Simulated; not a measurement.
Input file:

```yaml
crystal:
  periodic: [false, false, false]
  atoms:
    - {symbol: P, position_ang: [0.000000, 0.000000, 2.037300]}
    - {symbol: Si, position_ang: [0.000000, 0.000000, 0.000000]}
    - {symbol: P, position_ang: [0.000000, 0.000000, -2.037300]}
basis:
  gaussian: {orbitals: cc-pVDZ}
magnetization: {spin_polarized: true, initial_magnetization: 0}
correlation: {method: bccd_t, electrons: outside_noble_gas}
accuracy: high
```

```sh
$ dft run in.yaml --threads 1 --pin off --events-out ev --progress --plain --max-ram 2393MiB
```

Output:

```
1070 factors; integrals over basis functions are off by at most 3.6e-9 eV
mean field evaluation 1: about -26401.4968 eV, gradient 6.4e0 eV
mean field evaluation 2: about -26401.7881 eV, gradient 7.1e0 eV
mean field evaluation 4: about -26402.5950 eV, gradient 1.6e0 eV
mean field evaluation 8: about -26402.6655 eV, gradient 1.5e-1 eV
mean field evaluation 16: about -26402.6663 eV, gradient 9.7e-7 eV
mean field evaluation 32: about -26403.7036 eV, gradient 8.5e-1 eV
mean field evaluation 64: about -26403.9635 eV, gradient 1.1e0 eV
mean field evaluation 96: about -26403.9546 eV, gradient 3.8e-1 eV
mean field evaluation 128: about -26402.6663 eV, gradient 1.3e-2 eV
mean field evaluation 160: about -26404.0016 eV, gradient 5.5e-2 eV
...
mean field -26404.00378545 eV, -970.3292418387 hartree, gradient 3.1e-8 eV, S^2 1.280719; 25 other end points of the search recorded, 0 dependent functions left out
determinant -26404.00378545 eV, -970.3292418387 hartree, with singles and doubles -26412.45179809 eV, -970.6397005769 hartree
determinant -26403.98774671 eV, -970.3286524260 hartree, with singles and doubles -26412.48192875 eV, -970.6408078583 hartree
determinant -26403.57035856 eV, -970.3133136944 hartree, with singles and doubles -26411.87670865 eV, -970.6185664298 hartree
determinant -26402.66630966 eV, -970.2800905099 hartree, with singles and doubles -26411.87448502 eV, -970.6184847128 hartree
determinant -26401.84510682 eV, -970.2499118621 hartree, with singles and doubles -26410.83985239 eV, -970.5804626649 hartree
determinant -26401.43741864 eV, -970.2349295979 hartree, with singles and doubles -26410.12533813 eV, -970.5542047503 hartree
determinant -26401.43592173 eV, -970.2348745876 hartree, with singles and doubles -26410.13500077 eV, -970.5545598458 hartree
determinant -26401.12592226 eV, -970.2234823170 hartree, with singles and doubles -26410.48488886 eV, -970.5674179959 hartree
determinant -26404.00378545 eV, -970.3292418387 hartree, with singles and doubles -26412.47734222 eV, -970.6406393064 hartree
determinant -26403.98774671 eV, -970.3286524260 hartree, with singles and doubles -26412.49129730 eV, -970.6411521462 hartree
15 core orbitals not correlated: weight in the atoms' cores, before any rotation towards them, 1.000 or more for the frozen orbitals, at most 0.000 for the correlated occupied ones
reference -26403.98774671 eV, -970.3286524260 hartree; 7, 7 occupied and 32, 32 virtual orbitals, 1070 factors
second order -7.08772855 eV of doubles, -0.00000000 eV of singles
...
cycle  18  -8.42519963 eV  change    5.8e-8 eV  update   8.4e-8
cycle  19  -8.42519947 eV  change    1.5e-7 eV  update   1.8e-7
cycle  20  -8.42519943 eV  change    4.7e-8 eV  update   8.6e-8
cycle  21  -8.42519937 eV  change    5.4e-8 eV  update   3.3e-8
cycle  22  -8.42519937 eV  change    4.8e-9 eV  update   1.2e-8
cycle  23  -8.42519937 eV  change   4.4e-10 eV  update   6.3e-9
cycle  24  -8.42519937 eV  change   -6.0e-9 eV  update   4.1e-9
cycle  25  -8.42519938 eV  change   -4.6e-9 eV  update   2.3e-9
cycle  26  -8.42519938 eV  change   -2.1e-9 eV  update   1.1e-9
cycle  27  -8.42519938 eV  change  -4.3e-11 eV  update  3.9e-10
perturbative correction -0.68884782 eV, -0.0253146904 hartree
WARN: the results are in doubt because among natural orbitals full CI differs from the method by +0.664 eV
Total energy: -26413.10179391 eV, -970.6635874828 hartree
In doubt: among natural orbitals full CI differs from the method by +0.664 eV
```

The singles that turn the determinant into the Brueckner one have T1 = 0.065.

Ran on 1 thread of AMD EPYC 9R45, shared host: 18 s wall, 0.24 GiB peak host memory.
